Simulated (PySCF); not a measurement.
The aim was a calculation of H₃N, charge -1, doublet, at the geometry of the source list (a state made from the parent by changing its charge; the spin is typed, not shown lowest) (in this run its highest filled SCF level lies above zero, so its values depend strongly on the basis, on diffuse functions most of all) with PySCF with HF/aug-cc-pVDZ.

PySCF was given this input:
```python
from pyscf import gto, scf

mol = gto.M(
    atom='''
N     0.00090000   -0.00390000    0.27590000
H    -0.58120000   -0.74240000   -0.10050000
H     0.93420000   -0.12990000   -0.09690000
''',
    basis='aug-cc-pvdz',
    charge=-1,
    spin=1,
    verbose=3,
)

mf = scf.UHF(mol)
mf.kernel()
mf.analyze()
```

Output, abridged:

```
Traceback (most recent call last):
  File "input.py", line 3, in <module>
  File "site-packages/pyscf/gto/mole.py", line 119, in M
  File "site-packages/pyscf/gto/mole.py", line 2604, in build
  File "site-packages/pyscf/gto/mole.py", line 2392, in nelec
RuntimeError: Electron number 10 and spin 1 are not consistent
Note mol.spin = 2S = Nalpha - Nbeta, not 2S+1
```

Question: Diagnose this run.

Answer: The line of atom 3 (H) was lost. The run stops with an error: `RuntimeError: Electron number 10 and spin 1 are not consistent`. Mend: put the missing hydrogen line back.
```diff
     atom='''
-N     0.00090000   -0.00390000    0.27590000
-H    -0.58120000   -0.74240000   -0.10050000
-H     0.93420000   -0.12990000   -0.09690000
+N     0.000900   -0.003900    0.275900
+H    -0.581200   -0.742400   -0.100500
+H    -0.353900    0.876100   -0.078500
+H     0.934200   -0.129900   -0.096900
 ''',
```
The mended run converges to -56.16985 Eh.
